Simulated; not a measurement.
Born–Oppenheimer molecular dynamics of CH3NO + CO (8 atoms, charge 0, multiplicity 1). It starts from a relaxed structure.

The calculation used RKS PBE-D4/def2-SVP.

```yaml
ensemble: NVT, Nosé–Hoover chain
time_step: 0.25 fs
steps_asked: 150
set_temperature: 300 K
thermostat: time constant 300 fs, chain length 5
temperature_schedule: 37 steps to 300 K, then 113 steps to 75 K
seed: 11444
```

Frames 2.5 fs apart, positions in Å, forces in eV/Å.

Velocities at 7.5 fs (Å/ps):

```
C 1.64 -1.60 6.94
O 1.45 2.33 -1.09
N 0.10 -0.25 1.56
C 1.29 -3.15 -3.18
O -2.51 0.86 -3.18
H -22.78 10.73 7.38
H -8.33 6.03 -5.68
H 11.70 -7.32 -0.31
```

```xyz
8
Properties=species:S:1:pos:R:3:forces:R:3 time_fs=7.5 energy_less_start_eV=0.110 T=159
C -0.090 -0.330 -2.277 -0.05 0.01 -0.03
O 0.444 0.206 -3.132 0.02 -0.01 -0.01
N -0.542 -0.522 0.882 2.10 1.94 2.12
C 0.408 0.500 0.920 -0.38 -0.46 -0.03
O 0.920 1.039 -0.060 -0.36 -0.38 0.44
H -0.897 -0.729 -0.003 -1.02 -0.79 -2.08
H -0.983 -0.815 1.751 -0.14 -0.12 -0.10
H 0.699 0.801 1.982 -0.17 -0.21 -0.32
8
Properties=species:S:1:pos:R:3:forces:R:3 time_fs=10 energy_less_start_eV=0.061 T=221
C -0.085 -0.334 -2.261 0.76 0.86 -1.39
O 0.447 0.211 -3.134 -0.79 -0.85 1.35
N -0.538 -0.519 0.889 0.59 0.92 -0.87
C 0.411 0.491 0.912 -0.21 -0.24 0.07
O 0.913 1.040 -0.068 -0.37 -0.40 0.37
H -0.976 -0.720 -0.029 0.29 -0.03 0.47
H -1.009 -0.804 1.739 -0.12 -0.08 0.28
H 0.723 0.776 1.970 -0.15 -0.18 -0.27
8
Properties=species:S:1:pos:R:3:forces:R:3 time_fs=12.5 energy_less_start_eV=0.126 T=138
C -0.077 -0.333 -2.251 0.81 0.94 -1.57
O 0.447 0.214 -3.131 -0.85 -0.93 1.50
N -0.532 -0.512 0.893 -1.17 -0.20 -1.77
C 0.412 0.481 0.904 -0.04 0.00 -0.13
O 0.905 1.040 -0.073 -0.30 -0.33 0.19
H -1.042 -0.716 -0.039 1.20 0.37 1.63
H -1.039 -0.795 1.740 0.32 0.18 -0.06
H 0.739 0.741 1.946 0.03 -0.02 0.20
8
Properties=species:S:1:pos:R:3:forces:R:3 time_fs=15 energy_less_start_eV=0.068 T=212
C -0.065 -0.327 -2.249 0.11 0.20 -0.42
O 0.445 0.213 -3.123 -0.16 -0.21 0.34
N -0.529 -0.505 0.891 -0.87 -0.33 0.29
C 0.413 0.471 0.896 0.23 0.24 -0.04
O 0.895 1.039 -0.079 -0.19 -0.21 0.01
H -1.045 -0.693 0.033 0.19 -0.03 -0.45
H -1.051 -0.778 1.738 0.55 0.25 -0.11
H 0.756 0.705 1.931 0.13 0.09 0.38
8
Properties=species:S:1:pos:R:3:forces:R:3 time_fs=17.5 energy_less_start_eV=0.137 T=124
C -0.053 -0.321 -2.249 -0.83 -0.81 1.17
O 0.441 0.211 -3.114 0.77 0.79 -1.26
N -0.530 -0.500 0.890 0.31 0.04 1.48
C 0.416 0.462 0.888 0.53 0.42 0.54
O 0.885 1.037 -0.084 -0.04 -0.05 -0.17
H -1.040 -0.673 0.076 -0.95 -0.43 -2.27
H -1.033 -0.747 1.734 0.17 -0.02 0.52
H 0.781 0.672 1.937 0.04 0.06 -0.01
8
Properties=species:S:1:pos:R:3:forces:R:3 time_fs=20 energy_less_start_eV=0.098 T=175
C -0.044 -0.319 -2.243 -1.06 -1.07 1.56
O 0.441 0.212 -3.108 0.99 1.04 -1.66
N -0.531 -0.495 0.893 -1.24 -0.53 -1.29
C 0.421 0.456 0.882 0.62 0.42 0.88
O 0.875 1.035 -0.089 0.13 0.13 -0.33
H -1.073 -0.673 0.013 0.69 0.14 0.68
H -1.005 -0.716 1.757 -0.08 -0.18 0.48
H 0.808 0.644 1.943 -0.06 0.05 -0.32
8
Properties=species:S:1:pos:R:3:forces:R:3 time_fs=22.5 energy_less_start_eV=0.117 T=150
C -0.040 -0.322 -2.230 -0.34 -0.28 0.26
O 0.444 0.217 -3.109 0.27 0.25 -0.36
N -0.537 -0.492 0.892 -1.59 -0.57 -0.97
C 0.429 0.451 0.881 0.34 0.16 0.58
O 0.865 1.033 -0.096 0.25 0.22 -0.35
H -1.075 -0.668 -0.022 0.94 0.23 1.58
H -0.979 -0.695 1.803 0.12 -0.13 -0.56
H 0.832 0.619 1.931 0.01 0.11 -0.18
8
Properties=species:S:1:pos:R:3:forces:R:3 time_fs=25 energy_less_start_eV=0.102 T=170
C -0.038 -0.326 -2.216 0.51 0.66 -1.25
O 0.448 0.222 -3.111 -0.57 -0.69 1.15
N -0.548 -0.491 0.887 0.47 0.42 1.58
C 0.438 0.447 0.882 -0.11 -0.16 -0.14
O 0.856 1.032 -0.104 0.27 0.17 -0.16
H -1.029 -0.651 0.021 -0.61 -0.30 -0.65
H -0.948 -0.683 1.821 -0.09 -0.28 -0.73
H 0.857 0.601 1.911 0.14 0.18 0.20
8
Properties=species:S:1:pos:R:3:forces:R:3 time_fs=27.5 energy_less_start_eV=0.147 T=111
C -0.034 -0.326 -2.208 0.75 0.94 -1.70
O 0.450 0.225 -3.109 -0.81 -0.97 1.60
N -0.558 -0.488 0.889 1.80 1.14 1.34
C 0.447 0.442 0.883 -0.35 -0.22 -0.58
O 0.848 1.032 -0.113 0.23 0.04 0.12
H -1.015 -0.652 0.031 -1.07 -0.47 -1.41
H -0.924 -0.688 1.802 -0.63 -0.59 0.39
H 0.890 0.592 1.900 0.10 0.13 0.23
8
Properties=species:S:1:pos:R:3:forces:R:3 time_fs=30 energy_less_start_eV=0.102 T=169
C -0.026 -0.323 -2.208 0.23 0.37 -0.81
O 0.449 0.225 -3.102 -0.32 -0.41 0.71
N -0.561 -0.481 0.895 0.16 0.41 -1.20
C 0.455 0.436 0.881 -0.27 -0.01 -0.43
O 0.841 1.031 -0.121 0.19 -0.08 0.30
H -1.053 -0.675 -0.023 0.56 0.20 1.30
H -0.934 -0.727 1.800 -0.42 -0.46 0.27
H 0.927 0.591 1.901 -0.14 -0.02 -0.14
8
Properties=species:S:1:pos:R:3:forces:R:3 time_fs=32.5 energy_less_start_eV=0.110 T=159
C -0.018 -0.318 -2.212 -0.65 -0.68 0.81
O 0.447 0.224 -3.092 0.56 0.61 -0.94
N -0.564 -0.472 0.898 -0.82 -0.39 -0.12
C 0.461 0.430 0.877 -0.14 0.19 -0.20
O 0.835 1.031 -0.129 0.17 -0.15 0.36
H -1.066 -0.690 -0.014 0.76 0.37 1.31
H -0.966 -0.790 1.807 0.41 0.16 -0.91
H 0.956 0.589 1.895 -0.29 -0.12 -0.32
8
Properties=species:S:1:pos:R:3:forces:R:3 time_fs=35 energy_less_start_eV=0.111 T=158
C -0.012 -0.316 -2.211 -1.07 -1.20 1.62
O 0.447 0.224 -3.085 0.98 1.12 -1.75
N -0.569 -0.465 0.900 0.40 0.05 1.88
C 0.466 0.426 0.872 -0.27 0.18 -0.22
O 0.829 1.030 -0.134 0.17 -0.14 0.28
H -1.042 -0.686 0.058 -0.58 -0.19 -1.39
H -0.978 -0.846 1.770 0.53 0.27 -0.38
H 0.970 0.581 1.872 -0.15 -0.10 -0.03
```

Of the whole run (38 fs, mean temperature of the second half 154 K): The conserved energy stayed within 0.063 meV per atom of its start (net change 0.027 meV per atom), so the integration is sound. The schedule's set-point averaged 150 K over the second half and the system 154 K. A run of 0.037 ps of so small a system gives no equilibrium averages.

Time of the run: 3.6 min on 1 thread of Arm Neoverse V1, on a shared host, peak memory 0.1 GiB.
